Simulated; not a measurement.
**BClH2 (SMILES BCl) at rPW86-PBE-rVV10/pc-2**

What is the vertical singlet–triplet gap of BClH2 at rPW86-PBE-rVV10/pc-2? 

The results are computed with an electronic-structure code.

### 1 The system as given

BClH2 has 4 atoms, charge 0, and is taken as a singlet. As SMILES, `BCl`. The coordinates come from a PBE0-D4/def2-TZVP relaxation.

Bond lengths: B1–Cl2 1.733 Å, B1–H3 1.190 Å, B1–H4 1.190 Å. Angles: Cl2–B1–H3 118.1°, Cl2–B1–H4 118.1°, H3–B1–H4 123.7°.

### 2 Energy and gradient at rPW86-PBE-rVV10/pc-2

Contents of input.yaml:

```yaml
crystal:
  periodic: [false, false, false]
  atoms:
    - {symbol: B, position_ang: [-0.116700, 0.021700, -0.075300]}
    - {symbol: Cl, position_ang: [1.365000, -0.395300, 0.721200]}
    - {symbol: H, position_ang: [-1.106200, -0.559500, 0.240400]}
    - {symbol: H, position_ang: [-0.086600, 0.872800, -0.906600]}
basis:
  gaussian:
    orbitals: pc-2.json
scf:
  omitted_lower_state_checks: [stability]
hamiltonian:
  xc: {name: rPW86-PBE}
  dispersion: rvv10
accuracy: high
output: {forces: true, orbitals: {seedname: orbitals}}
```

The basis set pc-2 is read from a file made from the Basis Set Exchange's data (not shown).

Command:

```console
dft run input.yaml --threads 1 --pin off --max-ram 2610MiB --events-out events.jsonl --progress --plain --runs-dir runs
```

Log:

```text
Warning: RAYON_NUM_THREADS=1 ignored (pool sized by the plan → 1); use --threads N
Functional definition: rPW86-PBE+rVV10
  name "rPW86-PBE+rVV10"
  exchange = rpw86_x
  correlation = pbe_c + rvv10(6.3, 0.0093)
these checks for a lower state are left out or cut short: stability
1499 factors; integrals over basis functions are off by at most 3.7e-9 eV
mean field evaluation 1: about -13239.7372 eV, gradient 3.0e1 eV
mean field evaluation 2: about -13237.2450 eV, gradient 4.2e1 eV
mean field evaluation 4: about -13242.6476 eV, gradient 1.4e0 eV
mean field evaluation 8: about -13242.6443 eV, gradient 2.3e-2 eV
mean field evaluation 16: about -13242.6443 eV, gradient 1.7e-6 eV
mean field -13242.64428473 eV, -486.6582012770 hartree, gradient 9.4e-8 eV, S^2 0.000000; 0 other end points of the search recorded, 0 dependent functions left out
the calculation of the forces begins
reference -13242.64429542 eV, -486.6582016702 hartree; 12, 12 occupied and 80, 80 virtual orbitals, 1499 factors
Total energy: -13242.64429542 eV, -486.6582016702 hartree
Atom 0 at    -0.116700     0.021700    -0.075300 Å, force    -0.260140     0.071408    -0.137963 eV/Å
Atom 1 at     1.365000    -0.395300     0.721200 Å, force     0.252960    -0.071064     0.135831 eV/Å
Atom 2 at    -1.106200    -0.559500     0.240400 Å, force     0.012400     0.011600    -0.008249 eV/Å
Atom 3 at    -0.086600     0.872800    -0.906600 Å, force    -0.005220    -0.011944     0.010381 eV/Å
Dipole moment:    -0.081488     0.022954    -0.043827 e Å
Checks for a lower state left out: stability
```

It took 19 s on 1 thread of AMD EPYC 7R43 (Zen 3), shared host.

### 3 The triplet at the same level

input.yaml: that of step 2 with these lines changed.

```diff
@@ -10,2 +10,4 @@
     orbitals: pc-2.json
+output: {forces: true, orbitals: {seedname: orbitals}}
+accuracy: high
 scf:
@@ -15,3 +17,4 @@
   dispersion: rvv10
-accuracy: high
-output: {forces: true, orbitals: {seedname: orbitals}}
+magnetization:
+  spin_polarized: true
+  initial_magnetization: 2
```

The basis set pc-2 is read from a file made from the Basis Set Exchange's data (not shown).

Command:

```console
dft run input.yaml --threads 1 --pin off --max-ram 2610MiB --events-out events.jsonl --progress --plain --runs-dir runs
```

Log, shortened:

```text
Warning: RAYON_NUM_THREADS=1 ignored (pool sized by the plan → 1); use --threads N
[... 2 set-up lines as earlier in the session ...]
[...]
1499 factors; integrals over basis functions are off by at most 3.7e-9 eV
[...]
mean field -13238.35901046 eV, -486.5007203524 hartree, gradient 3.4e-8 eV, S^2 2.003233; 1 other end points of the search recorded, 0 dependent functions left out
[...]
reference -13238.35902169 eV, -486.5007207650 hartree; 13, 11 occupied and 79, 81 virtual orbitals, 1499 factors
Total energy: -13238.35902169 eV, -486.5007207650 hartree
Atom 0 at    -0.116700     0.021700    -0.075300 Å, force     0.666540    -0.188804     0.359439 eV/Å
Atom 1 at     1.365000    -0.395300     0.721200 Å, force     0.481574    -0.135593     0.258943 eV/Å
Atom 2 at    -1.106200    -0.559500     0.240400 Å, force    -0.814959    -0.176964    -0.037447 eV/Å
Atom 3 at    -0.086600     0.872800    -0.906600 Å, force    -0.333156     0.501361    -0.580935 eV/Å
Dipole moment:     0.140909    -0.039681     0.075777 e Å
Checks for a lower state left out: stability
```

Run time: 26 s. Hardware: 1 thread of AMD EPYC 7R43 (Zen 3), shared host.

### 4 What came out

At rPW86-PBE-rVV10/pc-2:

```
                                        quantity          value
                           singlet: total energy  -486.65820 Eh
                          singlet: dipole moment         0.46 D
                            singlet: HOMO energy       -7.34 eV
                            singlet: LUMO energy       -2.86 eV
                          singlet: HOMO–LUMO gap        4.48 eV
               singlet: largest force on an atom     0.303 eV/Å
                           triplet: total energy  -486.50072 Eh
                          triplet: dipole moment         0.79 D
     triplet: HOMO energy (highest over α and β)       -3.35 eV
                                   triplet: ⟨S²⟩          2.003
               triplet: largest force on an atom     0.837 eV/Å
vertical energy of the triplet above the singlet       4.285 eV
```

In words: At this shape the triplet lies 4.29 eV (413 kJ/mol) above the singlet. The largest force (singlet) is 0.30 eV/Å: the shape isn't a stationary point for this species at this level. Mulliken charges (triplet) run from -0.25 on B1 to +0.09 on Cl2; they depend strongly on the basis.
